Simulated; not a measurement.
Input (B3LYP-D3(BJ)/def2-TZVP):

Input:
```yaml
crystal:
  periodic: [false, false, false]
  atoms:
    - {symbol: C, position_ang: [0.01844739, 0.74663269, 0.00040482]}
    - {symbol: N, position_ang: [-0.03029022, -0.73689560, 0.00327920]}
    - {symbol: H, position_ang: [-0.99037518, 1.15361877, -0.00358307]}
    - {symbol: H, position_ang: [-0.52151524, -1.07973537, 0.83993748]}
    - {symbol: H, position_ang: [-0.52597318, -1.08288565, -0.82931942]}
    - {symbol: H, position_ang: [0.53835208, 1.10525067, 0.88577859]}
    - {symbol: H, position_ang: [0.54374796, 1.10149518, -0.88366441]}
    - {symbol: H, position_ang: [0.92106168, -1.12885322, 0.00161107]}
basis:
  gaussian:
    orbitals: def2-TZVP
hamiltonian:
  xc: b3lyp
  dispersion: d3bj
total_charge: 1
relax: {f_tol: 0.002, max_steps: 150}
```

End of the output:

```
mean field: 0.23 GiB planned
mean field evaluation 64: about -2619.2805 eV, gradient 4.1e-2 eV
mean field -2619.28046685 eV, -96.2567817446 hartree, gradient 1.5e-5 eV, S^2 0.000000; 1 other end points of the search recorded, 0 dependent functions left out
the calculation of the forces begins
reference -2619.28065242 eV, -96.2567885644 hartree; 9, 9 occupied and 89, 89 virtual orbitals, 599 factors
Total energy: -2619.42873214 eV, -96.2622303936 hartree
Atom 0 at     0.019376     0.777580     0.000245 Å, force     0.000017     0.000345     0.000003 eV/Å
Atom 1 at    -0.030190    -0.732833     0.003315 Å, force     0.000038     0.001202    -0.000004 eV/Å
Atom 2 at    -1.000470     1.151055    -0.001132 Å, force     0.000086    -0.000121     0.000069 eV/Å
Atom 3 at    -0.518831    -1.088618     0.829354 Å, force    -0.000134    -0.000398     0.000059 eV/Å
Atom 4 at    -0.518594    -1.091981    -0.821408 Å, force    -0.000005    -0.000400    -0.000134 eV/Å
Atom 5 at     0.545485     1.102139     0.893242 Å, force     0.000012    -0.000111    -0.000115 eV/Å
Atom 6 at     0.546555     1.098474    -0.893445 Å, force    -0.000111    -0.000109     0.000044 eV/Å
Atom 7 at     0.910124    -1.137189     0.004273 Å, force     0.000098    -0.000406     0.000079 eV/Å
Dipole moment:    -0.015087    -0.459819     0.000934 e Å
```
